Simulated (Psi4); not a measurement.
# CH3AlO (SMILES [CH3][Al]=[O]), step by step, part 2 of 2

Psi4 1.11.

**3. Vibrational wavenumbers at HF-3c/MINIX (density fitting) (run 2)**

job.py reads:

```python
import psi4

psi4.set_memory(1600000000)
psi4.set_num_threads(1)
psi4.core.set_output_file('run.log', False)

molecule = psi4.geometry("""
0 1
C     -0.75572037     0.86117654    -0.56228612
Al     1.37335468    -1.65185118     1.07093047
O      3.04533144    -3.62724615     2.35466678
H      0.11765246     2.71365238    -0.53751559
H     -2.57019949     1.02445266     0.37369901
H     -1.11534093     0.37718744    -2.51985908
units au
""")

psi4.set_options(dict(t=600.0, rotational_symmetry_number=3))

E = psi4.frequency("hf-3c", molecule=molecule)
print(f'total energy {E:.8f} hartree = {E * 27.211386:.5f} eV')
for k in ('ZPVE', 'ENTHALPY', 'GIBBS FREE ENERGY'):
    print(f'{k}: {psi4.variable(k):.8f} Eh')
```

The run is started by

```sh
$ python job.py
```

run.log, cut to the lines that bear on the results:

```text
[...]
  Running in c1 symmetry.
[...]
  Nuclear repulsion =   85.495282562992074
[...]
  Multiplicity = 1
[...]
  Nalpha       = 15
  Nbeta        = 15
[...]
    Number of basis functions: 27
[...]
   @DF-RHF iter   1:  -354.15555407443384   -1.66895e+00   1.67343e-02 DIIS/ADIIS
[...]
  -Total Gradient:
     Atom            X                  Y                   Z
    ------   -----------------  -----------------  -----------------
       1        0.000008470025     0.000085354510     0.000045178481
       2        0.000048338330    -0.000113572575     0.000046624749
       3       -0.000057982544     0.000068582853    -0.000040180730
       4       -0.000045098241    -0.000000885700    -0.000021762735
       5        0.000046107914    -0.000020877343    -0.000009115976
       6        0.000000164516    -0.000018601745    -0.000020743790
[...]
   @DF-RHF iter  11:  -354.34658737752500   -3.41061e-13   2.87256e-09 DIIS
[...]
  @DF-RHF Final Energy:  -354.34658737752500
   => Energetics <=
    Nuclear Repulsion Energy =             85.4952825629920738
    One-Electron Energy =                -662.4740799635325175
    Two-Electron Energy =                 222.6568252231563747
    Total Energy =                       -354.3465873775249975
[...]
  ==> Harmonic Vibrational Analysis <==
[...]
  Freq [cm^-1]                 194.5867            194.6630            653.3859
[...]
  IR activ [km/mol]            47.5625             47.5814              1.8865
[...]
  Freq [cm^-1]                 838.2431            838.4959           1327.7963
[...]
  IR activ [km/mol]            83.8028             83.8067             17.5507
[...]
  Freq [cm^-1]                1551.5269           1724.5409           1724.6209
[...]
  IR activ [km/mol]            14.6002              4.8183              4.8222
[...]
  Freq [cm^-1]                3512.9975           3640.3265           3640.8817
[...]
  IR activ [km/mol]            86.9891             52.1882             52.2404
[...]
  Total E_0, Enthalpy at 0 [K]                                                         -354.30138383 [Eh]
[...]
  Total H, Enthalpy at  600.00 [K]                                                     -354.28813339 [Eh]
[...]
  Total G, Gibbs energy at  600.00 [K]                                                 -354.35927702 [Eh]
[...]
```

The script printed:

```text
Warning: used thermodynamics relations inappropriate for low-frequency modes: ['194.5867' '194.6630']
total energy -354.34658738 hartree = -9642.26177 eV
ZPVE: 0.04520355 Eh
ENTHALPY: -354.28813339 Eh
GIBBS FREE ENERGY: -354.35927702 Eh
```

Run time: 4.8 s. Hardware: 1 thread of Intel Xeon 6975P-C (Granite Rapids), shared host; peak memory 0.24 GiB.

**4. The energy at MP2/cc-pVTZ (density fitting, density fitting for correlation) (run 3)**

job.in reads:

```
memory 1600 mb

molecule system {
  0 1
  C     -0.399910     0.455715    -0.297549
  Al     0.726748    -0.874122     0.566712
  O      1.611520    -1.919456     1.246036
  H      0.062259     1.436003    -0.284441
  H     -1.360091     0.542117     0.197753
  H     -0.590213     0.199599    -1.333452
  units angstrom
}

set globals {
  freeze_core true
}

energy('mp2/cc-pVTZ')
```

The run is started by

```sh
$ psi4 job.in job.out -n 1
```

job.out, cut to the lines that bear on the results:

```text
[...]
  Running in c1 symmetry.
[...]
  Nuclear repulsion =   85.495282477900858
[...]
  Multiplicity = 1
[...]
  Nalpha       = 15
  Nbeta        = 15
[...]
    Number of basis functions: 136
[...]
   @DF-RHF iter   1:  -356.13864451283320   -8.96889e-01   5.91362e-03 DIIS/ADIIS
[...]
   @DF-RHF iter  12:  -356.42549021811374   -3.75167e-12   2.64183e-09 DIIS
[...]
    Orbital Energies [Eh]
    ---------------------
    Doubly Occupied:
       1A    -58.455121     2A    -20.448006     3A    -11.245986
       4A     -4.880734     5A     -3.194115     6A     -3.194115
       7A     -3.193291     8A     -1.157757     9A     -0.972670
      10A     -0.592342    11A     -0.592324    12A     -0.517437
      13A     -0.436544    14A     -0.396256    15A     -0.396255
[...]
  @DF-RHF Final Energy:  -356.42549021811374
   => Energetics <=
    Nuclear Repulsion Energy =             85.4952824779008580
    One-Electron Energy =                -664.4956342703427481
    Two-Electron Energy =                 222.5748615743280538
    Total Energy =                       -356.4254902181137936
[...]
 Multipole Moments:
 ------------------------------------------------------------------------------------
     Multipole            Electronic (a.u.)      Nuclear  (a.u.)        Total (a.u.)
 ------------------------------------------------------------------------------------
 L = 1.  Multiply by 2.5417464519 to convert [e a0] to [Debye]
 Dipole X            :          2.2852627           -3.6966432           -1.4113805
 Dipole Y            :         -2.6948538            4.3621143            1.6672605
 Dipole Z            :          1.7519010           -2.8355521           -1.0836512
 Magnitude           :                                                    2.4384528
[...]
```

Wall time 2.4 s (1 thread of Intel Xeon 6975P-C (Granite Rapids), shared host); peak memory 0.34 GiB.

**5. Outcome**

What follows sums up all 2 parts.

```
                                                                  quantity             value
                               run 1, HF-3c/MINIX: total energy at the end     -354.34659 Eh
                                         run 1, HF-3c/MINIX: dipole moment            4.50 D
                                           run 1, HF-3c/MINIX: HOMO energy         -10.09 eV
                                           run 1, HF-3c/MINIX: LUMO energy           4.29 eV
                                         run 1, HF-3c/MINIX: HOMO–LUMO gap          14.39 eV
                            run 2, HF-3c/MINIX: lowest harmonic wavenumber          195 cm⁻¹
                           run 2, HF-3c/MINIX: highest harmonic wavenumber         3641 cm⁻¹
                                     run 2, HF-3c/MINIX: zero-point energy      118.7 kJ/mol
run 2, HF-3c/MINIX: ideal-gas entropy at 600 K (symmetry number 3 as used)  74.4 cal/(mol K)
                                          run 3, MP2/cc-pVTZ: total energy     -356.92458 Eh
                   run 3, MP2/cc-pVTZ: HOMO energy (Hartree–Fock orbitals)         -10.78 eV
                   run 3, MP2/cc-pVTZ: LUMO energy (Hartree–Fock orbitals)           1.37 eV
                 run 3, MP2/cc-pVTZ: HOMO–LUMO gap (Hartree–Fock orbitals)          12.16 eV
           run 3, MP2/cc-pVTZ: correlation energy (7 core orbitals frozen)        -499.1 mEh
```

**Reading.** The optimisation (run 1, HF-3c/MINIX) took 7 steps and changed the energy by -0.707 eV. All 12 modes (run 2, HF-3c/MINIX) are real, so the shape is a minimum at this level.
